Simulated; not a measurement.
A made-up structure of C$_{3}$HO, doublet:

```csv
atom,x (Å),y (Å),z (Å)
C1,-0.1895,1.2874,-0.2478
C2,-0.0224,0.0589,-0.0225
C3,0.3789,-1.1045,0.3908
O4,0.6536,-2.1941,0.6946
H5,-0.1427,-0.6905,-0.7625
```

It is relaxed with PBE-D4/def2-SVP and then PBE0-D4/def2-TZVP. Atoms count as bonded within 1.22 times the sum of their covalent radii (H–H: 0.88 Å). The end point is not checked to be a true minimum.

Question: Does its bonding change? (Judge from chemistry; the calculation decides.)

Answer: Computed: Yes. Formed: C1–C3; broken: none.

Where it ends: The first stage lowers the energy by 2.96 eV in 18 steps. It ends as C₃HO ([O][C]1[C][CH]1):
| atom | x (Å) | y (Å) | z (Å) |
| --- | --- | --- | --- |
| C1 | 0.1728 | 0.5947 | 0.4284 |
| C2 | -0.1450 | -0.2105 | -0.5794 |
| C3 | 0.4137 | -0.8185 | 0.6027 |
| O4 | 0.7641 | -1.7944 | 1.1709 |
| H5 | -0.5277 | -0.4142 | -1.5700 |

Labels in which every atom is bracketed show which atoms are joined, not bond orders.

For scale, one of the runs: PBE0-D4/def2-TZVP relaxation, 130 basis functions, launched by `dft run in.yaml --threads 2 --pin off --events-out ev --progress --plain --max-ram 4352MiB`. Hardware: 2 CPU threads of an Arm Neoverse V2, shared host. Wall time about 17 s.
